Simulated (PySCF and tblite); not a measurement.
Results of a calculation; reference values are marked as such.
C₄H₆, numbered as in [CH2:1]1[C@@H:2]2[CH2:3][C@H:4]12.

Classical Langevin dynamics with GFN2-xTB (tblite), gas phase: time step 1.5 fs, H mass 4 u, friction 0.005 fs⁻¹, 400 steps to settle and 8000 to sample, one trajectory a temperature from the lowest conformer.

GIAO shieldings at PBE0/pcSseg-1 (PySCF) on 16 frames a temperature; like atoms are averaged, and of two unlike H on one atom a is the less shielded at the minimum.

Question: How far do thermal motions move the shieldings from their values at the minimum?

Answer: 
| signal | σ at minimum (ppm) | Δσ, 100 K | Δσ, 300 K | Δσ, 500 K |
| --- | --- | --- | --- | --- |
| C1/C3 | 157.5 | -0.7 ± 0.5 | -1.1 ± 0.8 | -2.3 ± 1.3 |
| C2/C4 | 187.5 | -0.5 ± 0.5 | -1.3 ± 1.0 | -3.4 ± 1.2 |
| H1a/H3a | 30.54 | -0.07 ± 0.07 | -0.17 ± 0.14 | -0.46 ± 0.22 |
| H1b/H3b | 31.59 | -0.08 ± 0.09 | -0.11 ± 0.15 | -0.29 ± 0.19 |
| H2/H4 | 29.98 | -0.17 ± 0.10 | -0.16 ± 0.13 | -0.48 ± 0.14 |

Errors are standard errors over frames. Zero-point motion is missing, and a reference compound would move too.

Question: What do the single frames at 100 K give for H1a/H3a?

Answer: 
```
t (fs)  V above the minimum, tight binding (kcal/mol)  E above it, DFT (kcal/mol)  torsions (°)  σ (ppm)
   975                                            2.5                         1.8          none    29.81
  1725                                            1.4                         1.4          none    30.93
  2475                                            2.5                         2.2          none    30.64
  3225                                            3.8                         4.4          none    30.32
  3975                                            2.0                         3.0          none    30.62
  4725                                            2.8                         3.5          none    30.12
  5475                                            1.7                         2.0          none    30.81
  6225                                            1.7                         1.8          none    30.49
  6975                                            3.9                         3.9          none    30.69
  7725                                            1.7                         1.7          none    30.44
  8475                                            3.8                         3.8          none    30.41
  9225                                            3.0                         2.5          none    30.53
  9975                                            2.5                         2.5          none    30.44
 10725                                            2.1                         0.3          none    30.28
 11475                                            3.5                         3.5          none    30.56
 12225                                            2.9                         1.8          none    30.42
```

Question: And the couplings at B3LYP/pcseg-1 with pcJ-1 on H?

Answer: 
| pair | bonds | minimum (Hz) | 100 K | 300 K | 500 K |
| --- | --- | --- | --- | --- | --- |
| H1a,H1b | 2 | -1.4 | -1.7 ± 0.5 | -1.7 ± 0.8 | -1.1 ± 1.2 |
| H1a,H2 | 3 | 2.2 | 2.3 ± 0.1 | 2.1 ± 0.1 | 2.5 ± 0.1 |
| H1b,H2 | 3 | -1.1 | -1.0 ± 0.1 | -1.0 ± 0.1 | -0.8 ± 0.2 |
| H2,H4 | 3 | 8.0 | 8.3 ± 0.3 | 7.4 ± 0.5 | 8.5 ± 0.7 |

Changes within two standard errors are not significant.

The study took 6.6 min on 1 thread of Arm Neoverse V2, on a host shared with other jobs (rough), peak memory 0.52 GiB, launched as `OMP_NUM_THREADS=1 python ens_run.py task.json out`.
